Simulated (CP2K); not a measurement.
**HNO2 (nitrous acid): PM6**

What is the vertical ionisation energy of HNO2 (nitrous acid) at PM6? 

The results are computed with CP2K 2026.2.

7 further runs of the same task are left out: 4 that didn't finish, 3 set aside as unsound or not needed.

## (1) Starting point

HNO2: 4 atoms, total charge 0, spin state singlet. As SMILES, `O=NO`. Geometry: relaxed at PBE0-D4/def2-TZVP.

Bond lengths: O1–N2 1.162 Å, N2–O3 1.397 Å, O3–H4 0.967 Å. Angles: O1–N2–O3 111.2°, N2–O3–H4 102.9°.

## (2) A single-point energy at PM6

molecule.inp

```
&GLOBAL
  PROJECT_NAME molecule
  RUN_TYPE ENERGY
  PRINT_LEVEL MEDIUM
&END
&FORCE_EVAL
  METHOD QS
  &DFT
    CHARGE 0
    MULTIPLICITY 1
    # Quickstep
    &QS
      METHOD PM6
      EPS_DEFAULT 1.0E-10
      &SE
        &COULOMB
          CUTOFF [angstrom] 50
          RC_RANGE [angstrom] 0
        &END
        &EXCHANGE
          CUTOFF [angstrom] 50
          RC_RANGE [angstrom] 0
        &END
      &END
    &END
    # no periodic images
    &POISSON
      PERIODIC NONE
      POISSON_SOLVER ANALYTIC
    &END
    # self-consistent field
    &SCF
      SCF_GUESS ATOMIC
      EPS_SCF 1.0E-06
      MAX_SCF 150
      ADDED_MOS 4
      &DIAGONALIZATION
        ALGORITHM STANDARD
      &END
      &MIXING
        METHOD DIRECT_P_MIXING
        ALPHA 0.4
      &END
    &END
    &PRINT
      &MOMENTS
        PERIODIC F
        REFERENCE COM
        MAX_MOMENT 1
      &END
      &MO ON
        ENERGIES T
        OCCUPATION_NUMBERS T
        NDIGITS 6
        &EACH
          QS_SCF 0
        &END
        ADD_LAST NUMERIC
      &END
      &HIRSHFELD OFF
      &END
    &END
  &END
  # structure
  &SUBSYS
    # vacuum box
    &CELL
      ABC [angstrom] 10.8 10.9 12.8
      PERIODIC NONE
    &END
    &COORD
      O      0.413650     0.047230     1.437260
      N      0.320150    -0.419400     0.377370
      O     -0.362650     0.434660    -0.492650
      H     -0.371140    -0.062490    -1.321980
    &END
    &TOPOLOGY
      &CENTER_COORDINATES
      &END
    &END
  &END
&END
```

Launch:

```
$ OMP_NUM_THREADS=1 cp2k.psmp -i molecule.inp -o molecule.out
```

Standard output, cut to the lines that bear on the results:

```text
CP2K| version string:                                       CP2K version 2026.2
[...]
 GLOBAL| Method name                                                        CP2K
[...]
 GLOBAL| Run type                                                         ENERGY
[...]
                             - Atoms:                                          4
[...]
                             - Spherical basis functions:                     13
[...]
 Number of electrons:                                                         18
[...]
     1 P_Mix/Diag. 0.40E+00    0.0     0.72906221       -24.8720300654 -2.49E+01
[...]
    15 DIIS/Diag.  0.38E-06    0.0     0.00000087       -28.4263631489 -5.49E-11
  *** SCF run converged in    15 steps ***
  Core-core repulsion energy [eV]:                            848.49828700382716
  Core Hamiltonian energy [eV]:                             -1281.90516198290561
  Two-electron integral energy [eV]:                         -680.22760862103053
  Electronic energy [eV]:                                   -1622.01896629342082
  Total energy [eV]:                                         -773.52067928959366
  Atomic reference energy [eV]:                               772.77778323041753
  Heat of formation [kcal/mol]:                               -17.13159146409461
[...]
 SE_DIPOLE| Moment [Debye]         -0.02251903       0.91259409       1.39698309
 SE_DIPOLE| Derivative [a.u.]       0.00000000       0.00000000       0.00000000
 ENERGY| Total FORCE_EVAL ( QS ) energy [hartree]            -28.426363148863597
[...]
```

Wall time 0.2 s (1 thread of Arm Neoverse V2, shared host).

## (3) The doublet cation at the same level

gas.inp

```
&global
   project gas
   run_type ENERGY
   print_level MEDIUM
&end global

&force_eval
   method QUICKSTEP
   &dft
      charge 1
      multiplicity 2
      spin_polarized T
      &qs
         method PM6
         eps_default 1.0E-10
         &se
            &coulomb
               cutoff [angstrom] 50
               rc_range [angstrom] 0
            &end coulomb
            &exchange
               cutoff [angstrom] 50
               rc_range [angstrom] 0
            &end exchange
         &end se
      &end qs
      &poisson
         periodic NONE
         poisson_solver ANALYTIC
      &end poisson
      &scf
         scf_guess ATOMIC
         eps_scf 1.0E-06
         max_scf 150
         added_mos 4
         &diagonalization
            algorithm STANDARD
         &end diagonalization
         &mixing
            method DIRECT_P_MIXING
            alpha 0.4
         &end mixing
      &end scf
      # extra output
      &print
         &moments
            periodic F
            reference COM
            max_moment 1
         &end moments
         &mo ON
            energies T
            occupation_numbers T
            ndigits 6
            &each
               qs_scf 0
            &end each
            add_last NUMERIC
         &end mo
         &hirshfeld OFF
         &end hirshfeld
      &end print
   &end dft
   &subsys
      # vacuum box
      &cell
         abc 10.8 10.9 12.8
         periodic NONE
      &end cell
      &coord
         O      0.413650     0.047230     1.437260
         N      0.320150    -0.419400     0.377370
         O     -0.362650     0.434660    -0.492650
         H     -0.371140    -0.062490    -1.321980
      &end coord
      &topology
         &center_coordinates
         &end center_coordinates
      &end topology
   &end subsys
&end force_eval
```

Launch:

```
$ OMP_NUM_THREADS=1 cp2k.psmp gas.inp > gas.out
```

Standard output, cut to the lines that bear on the results:

```text
CP2K| version string:                                       CP2K version 2026.2
[...]
 GLOBAL| Method name                                                        CP2K
[...]
 GLOBAL| Run type                                                         ENERGY
[...]
                             - Atoms:                                          4
[...]
                             - Spherical basis functions:                     13
[...]
 Number of electrons:                                                          9
[...]
     1 P_Mix/Diag. 0.40E+00    0.0     0.36400757       -24.2404657316 -2.42E+01
[...]
    27 DIIS/Diag.  0.11E-06    0.0     0.00000048       -28.0418922432 -2.99E-12
  *** SCF run converged in    27 steps ***
  Core-core repulsion energy [eV]:                            848.49828700382716
  Core Hamiltonian energy [eV]:                             -1218.15291111643046
  Two-electron integral energy [eV]:                         -786.80813956329985
  Electronic energy [eV]:                                   -1611.55698089808038
  Total energy [eV]:                                         -763.05869389425311
  Atomic reference energy [eV]:                               772.77778323041753
  Heat of formation [kcal/mol]:                               224.12754227670055
[...]
 SE_DIPOLE| Moment [Debye]         -0.16912855       0.92657144       0.93708704
 SE_DIPOLE| Derivative [a.u.]       0.00000000       0.00000000       0.00000000
 ENERGY| Total FORCE_EVAL ( QS ) energy [hartree]            -28.041892243212843
[...]
```

Wall time 0.24 s (1 thread of Arm Neoverse V2, shared host).

## (4) Summary of results

Level: PM6.

| quantity | value |
| --- | --- |
| singlet HNO2: total energy | -28.42636 Eh |
| singlet HNO2: dipole moment | 1.67 D |
| singlet HNO2: HOMO energy | -10.63 eV |
| singlet HNO2: LUMO energy | -0.92 eV |
| singlet HNO2: HOMO–LUMO gap | 9.72 eV |
| singlet HNO2: heat of formation | -17.1 kcal/mol |
| doublet cation: total energy | -28.04189 Eh |
| doublet cation: HOMO energy (highest over α and β) | -19.42 eV |
| doublet cation: LUMO energy (lowest over α and β) | -10.29 eV |
| doublet cation: heat of formation | 224.1 kcal/mol |
| vertical ionisation energy (to the doublet cation) | 10.462 eV |

**Reading.** The vertical ionisation energy comes to 10.46 eV (241 kcal/mol).
